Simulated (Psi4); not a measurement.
**PBE0/aug-pcseg-3 (density fitting, sweep point 4) run of CH5BO (SMILES CBO)**

Aim: the vertical ionisation energy of CH5BO at PBE0/aug-pcseg-3 (density fitting, sweep point 4), from 2 runs. 

The results are computed with Psi4 1.11.

## 1. The molecule

The species is CH5BO (8 atoms), meant as a singlet with charge 0. As SMILES, `CBO`. The shape is that of a PBE0-D4/def2-TZVP optimisation. This is one conformer, not always the lowest.

Bond lengths: C1–B2 1.559 Å, B2–O3 1.357 Å, C1–H4 1.092 Å, C1–H5 1.096 Å, C1–H6 1.096 Å, B2–H7 1.207 Å, O3–H8 0.960 Å. Angles: C1–B2–O3 119.4°, C1–B2–H7 121.8°, O3–B2–H7 118.7°, B2–C1–H4 113.4°, B2–C1–H5 110.2°, B2–C1–H6 110.2°, B2–O3–H8 113.1°, H4–C1–H5 108.7°, H4–C1–H6 108.7°, H5–C1–H6 105.3°.

## 2. A single-point energy at PBE0/aug-pcseg-3 (density fitting, sweep point 4)

File input.dat:

```
memory 1600 mb

molecule mol {
  0 1
  C     -1.16898458     1.34227247    -0.61340510
  B      0.96149265    -0.45372324     0.34052865
  O      0.45485708    -2.94476022     0.67198661
  H     -2.96365748     0.38021290    -0.94372923
  H     -0.58298051     2.27730895    -2.36574814
  H     -1.47493124     2.87257268     0.74776463
  H      3.06230118     0.30821433     0.79519675
  H      1.88632462    -3.88981225     1.26177013
  units bohr
  symmetry c1
}

set {
  basis                aug-pcseg-3
  puream               true
  scf_type             df
  dft_radial_points    99
  dft_spherical_points 590
}

E, wfn = energy('pbe0', return_wfn=True)
print_variables()
```

Run with:

```
$ psi4 input.dat output.dat -n 1
```

output.dat:

```text
[...]
  Running in c1 symmetry.
[...]
  Nuclear repulsion =   66.592600909552957
[...]
  Multiplicity = 1
[...]
  Nalpha       = 12
  Nbeta        = 12
[...]
    Number of basis functions: 500
[...]
   @DF-RKS iter   1:  -140.74860903600575   -4.24422e-01   1.89593e-03 ADIIS/DIIS
[...]
   @DF-RKS iter   7:  -141.13868164183910   -7.10671e-07   2.74145e-07 DIIS
[...]
    Orbital Energies [Eh]
    ---------------------
    Doubly Occupied:
       1A    -19.227824     2A    -10.190918     3A     -6.793750
       4A     -1.059931     5A     -0.716774     6A     -0.574281
       7A     -0.475385     8A     -0.415420     9A     -0.407322
      10A     -0.384862    11A     -0.372928    12A     -0.315760
[...]
  @DF-RKS Final Energy:  -141.13868164183910
   => Energetics <=
    Nuclear Repulsion Energy =             66.5926009095529565
    One-Electron Energy =                -322.8597198044138281
    Two-Electron Energy =                 130.1596129037606602
    DFT Exchange-Correlation Energy =     -15.0311756507388949
    Empirical Dispersion Energy =           0.0000000000000000
    VV10 Nonlocal Energy =                  0.0000000000000000
    Total Energy =                       -141.1386816418390993
[...]
 Multipole Moments:
 ------------------------------------------------------------------------------------
     Multipole            Electronic (a.u.)      Nuclear  (a.u.)        Total (a.u.)
 ------------------------------------------------------------------------------------
 L = 1.  Multiply by 2.5417464519 to convert [e a0] to [Debye]
 Dipole X            :          1.0505005           -0.6891150            0.3613855
 Dipole Y            :         -2.8093916            2.7164517           -0.0929399
 Dipole Z            :          0.8393847           -0.7182437            0.1211409
 Magnitude           :                                                    0.3923167
[...]
```

Run time: 6.7 min. Hardware: 1 thread of Intel Xeon at 2.50GHz (Skylake/Cascade Lake), shared host; peak memory 1.4 GiB.

## 3. The doublet cation at the same level

File job.dat:

```
memory 1600 mb

molecule geom {
  1 2
  C     -1.16898458     1.34227247    -0.61340510
  B      0.96149265    -0.45372324     0.34052865
  O      0.45485708    -2.94476022     0.67198661
  H     -2.96365748     0.38021290    -0.94372923
  H     -0.58298051     2.27730895    -2.36574814
  H     -1.47493124     2.87257268     0.74776463
  H      3.06230118     0.30821433     0.79519675
  H      1.88632462    -3.88981225     1.26177013
  units au
  symmetry c1
}

set basis aug-pcseg-3
set reference uks
set puream true
set scf_type df
set dft_radial_points 99
set dft_spherical_points 590
set maxiter 150

e_tot = energy('pbe0')
```

Run with:

```
$ psi4 -n 1 job.dat job.out
```

job.out:

```text
[...]
  Running in c1 symmetry.
[...]
  Nuclear repulsion =   66.592600909552957
[...]
  Multiplicity = 2
[...]
  Nalpha       = 12
  Nbeta        = 11
[...]
    Number of basis functions: 500
[...]
   @DF-UKS iter   1:  -140.44396957929436   -1.19783e-01   1.61271e-03 DIIS/ADIIS
[...]
   @DF-UKS iter  10:  -140.73131427870405   -5.24979e-07   2.48429e-07 DIIS
[...]
   @S^2 Observed:                7.560601641E-01
[...]
    Orbital Energies [Eh]
    ---------------------
    Alpha Occupied:
       1A    -19.521660     2A    -10.479287     3A     -7.116447
       4A     -1.342848     5A     -0.998730     6A     -0.850740
       7A     -0.788712     8A     -0.698709     9A     -0.678515
      10A     -0.654804    11A     -0.638135    12A     -0.633715
    Alpha Virtual:
      13A     -0.260601    14A     -0.177698    15A     -0.143542
      16A     -0.126457    17A     -0.110373    18A     -0.096285
      19A     -0.086581    20A     -0.082044    21A     -0.077072
      22A     -0.069546    23A     -0.064212    24A     -0.058391
      25A     -0.048329    26A     -0.042317    27A     -0.041832
[...]
  @DF-UKS Final Energy:  -140.73131427870405
   => Energetics <=
    Nuclear Repulsion Energy =             66.5926009095529565
    One-Electron Energy =                -316.1167656077381594
    Two-Electron Energy =                 123.5534979085095131
    DFT Exchange-Correlation Energy =     -14.7606474890283774
    Empirical Dispersion Energy =           0.0000000000000000
    VV10 Nonlocal Energy =                  0.0000000000000000
    Total Energy =                       -140.7313142787040476
[...]
 Multipole Moments:
 ------------------------------------------------------------------------------------
     Multipole            Electronic (a.u.)      Nuclear  (a.u.)        Total (a.u.)
 ------------------------------------------------------------------------------------
 L = 1.  Multiply by 2.5417464519 to convert [e a0] to [Debye]
 Dipole X            :          1.4113157           -0.6891150            0.7222006
 Dipole Y            :         -2.2228844            2.7164517            0.4935673
 Dipole Z            :          0.8302759           -0.7182437            0.1120321
 Magnitude           :                                                    0.8818921
[...]
```

Run time: 15 min. Hardware: 1 thread of Intel Xeon at 2.50GHz (Skylake/Cascade Lake), shared host; peak memory 1.4 GiB.

## 4. Outcome

At PBE0/aug-pcseg-3 (density fitting, sweep point 4):

| quantity | value |
| --- | --- |
| singlet CH5BO: total energy | -141.13868 Eh |
| singlet CH5BO: dipole moment | 1.00 D |
| singlet CH5BO: HOMO energy | -8.59 eV |
| singlet CH5BO: LUMO energy | -0.17 eV |
| singlet CH5BO: HOMO–LUMO gap | 8.42 eV |
| doublet cation: total energy | -140.73131 Eh |
| doublet cation: HOMO energy (highest over α and β) | -17.22 eV |
| doublet cation: LUMO energy (lowest over α and β) | -13.58 eV |
| doublet cation: ⟨S²⟩ | 0.756 |
| vertical ionisation energy (to the doublet cation) | 11.085 eV |

**Reading.** Removing an electron at fixed nuclei costs 11.09 eV (1070 kJ/mol). The negative HOMO energy of the first species, 8.59 eV, lies 2.49 eV below that difference.
